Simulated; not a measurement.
This script drives the DFT code, driven from Python.

`c4h7cl.xyz`
```text
12

Cl    2.04870    1.36380   -0.38060
C     0.70030    0.58360    0.52410
C    -0.73680    0.79690   -0.00770
C    -0.59910   -0.55180   -0.74080
C     0.47050   -0.93020    0.30230
H     0.83370    0.86520    1.57340
H    -1.49910    0.79200    0.78060
H    -0.89870    1.67110   -0.64380
H    -1.49360   -1.17940   -0.75370
H    -0.21050   -0.46340   -1.76170
H     0.06350   -1.44330    1.18180
H     1.32120   -1.50460   -0.07380
```

The script, `c4h7cl_ip.py`:
```python
"""Removing and adding an electron on C4H7Cl at fixed geometry."""

import dft

BASIS_SET = "def2-SVPD"
FUNCTIONAL = "cam_b3lyp"


def single_point(molecule, charge=0, unpaired=0):
    calc = (
        molecule.calculation()
        .basis(gaussian=BASIS_SET)
        .functional(FUNCTIONAL)
    )
    if charge:
        calc = calc.charge(charge)
    if unpaired:
        calc = calc.spin("collinear", total=unpaired)
    report = calc.run(threads=1, pin="off").report
    if report["published_state_doubts"]:
        print("  doubts:", report["published_state_doubts"])
    return report["free_energy_ev"]

geometry = dft.Crystal.molecule_from_extxyz("c4h7cl.xyz")

# delta-SCF style differences, no relaxation
parent = single_point(geometry, 0, 0)
cation = single_point(geometry, 1, 1)
print(f"E(N)   = {parent:.5f} eV")
print(f"E(N-1) = {cation:.5f} eV  (1 unpaired)")
print(f"vertical ionisation energy {cation - parent:.3f} eV")
anion = single_point(geometry, -1, 1)
print(f"E(N+1) = {anion:.5f} eV  (1 unpaired)")
print(f"vertical electron affinity {parent - anion:.3f} eV" + ("" if anion < parent else " (unbound in this basis)"))
print(f"fundamental gap IP - EA = {cation + anion - 2 * parent:.3f} eV")
```

It is started by `python c4h7cl_ip.py`. Estimate its wall time and peak memory on 1 thread of Arm Neoverse V1, on a shared host.

It took about 120 s, with a peak of 0.9 GiB, for 3 runs of the engine.

`python c4h7cl_ip.py` gives:
```text
E(N)   = -16775.32530 eV
E(N-1) = -16764.77245 eV  (1 unpaired)
vertical ionisation energy 10.553 eV
E(N+1) = -16773.44708 eV  (1 unpaired)
vertical electron affinity -1.878 eV (unbound in this basis)
fundamental gap IP - EA = 12.431 eV
```

At this unrelaxed geometry removing an electron costs 10.55 eV and an added one is unbound in this basis (by 1.88 eV).

Reading the output:
- Total energies depend on the basis set; only differences at equal settings carry meaning.
- The geometry is a force-field or estimated start, not a minimum of this method, and the basis set is short of its limit. All parts are taken at fixed geometry, without zero-point energy. At an unrelaxed start these energies can be a whole eV from those at the minimum, and a small affinity can change sign.
- A negative electron affinity means that the anion is unbound here; its size hangs on the basis and tends to about zero as the basis grows, and so does its part in any gap built on it.
